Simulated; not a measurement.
Calculated with an electronic-structure code (gas phase, PBE0-D4/def2-TZVP geometries, no zero-point term in ΔE). CCSD(T)/CBS adds triple-zeta CCSD(T) − MP2 to the extrapolated MP2 energy (def2 sets, frozen cores). This one scheme is used for every species, atoms too. Open shells (•) are unrestricted, without spin–orbit coupling. Spin–orbit coupling would lower the free atoms: a little for C, F.

Consider the atomization: `FC1C=N1` → 2 C• + F• + 2 H• + N•.

```tsv
species	CCSD(T)/CBS(def2) energy (Eh)
`FC1C=N1`	-231.70883
C•	-37.79194
F•	-99.66871
H•	-0.50000
N•	-54.53257
```

Work out ΔE.

ΔE = 2 × (-37.79194) + 2 × (-0.50000) + (-99.66871) + (-54.53257) − (-231.70883) = 0.92367 Eh = +2425.1 kJ/mol.

Largest T1 diagnostic among the species: 0.012.

At CCSD(T), def2-SVP lies −132.1 kJ/mol from the extrapolated value and def2-TZVPP −79.1 kJ/mol: correlation converges slowly with the basis, and small sets miss more of it in the bonded molecule than in its fragments. In def2-TZVPP, CCSD(T) changes the Hartree–Fock value by +778.0 kJ/mol (the triples alone add +61.4 kJ/mol) and MP2 changes it by +870.7 kJ/mol; breaking electron pairs costs correlation energy, which Hartree–Fock lacks. From BLYP to BHLYP (50 % exact exchange), in def2-TZVPP and without D4, ΔE moves by −166.9 kJ/mol: exact exchange takes away binding that semilocal exchange gives to molecules.

For atomizations the MP2-based limit and the directly extrapolated one differ by several kJ/mol either way, and by 10 to 25 for some Ge, Se and Sn compounds, so smaller differences from it don't rank the levels.

Wall-clock times of runs on species here (6 atoms): CCSD(T)/def2-SVP single point, 1.3 s; PBE0-D4/def2-TZVPP single point, 1.4 s; PBE0-D4/def2-TZVP relaxation, 13 s; CCSD(T)/def2-TZVPP single point, 22 s; PBE0-D4/def2-TZVP vibrational analysis, 44 s. They ran on 2 threads of Arm Neoverse V1. The hosts were shared, so the times are rough. The program was a development build.
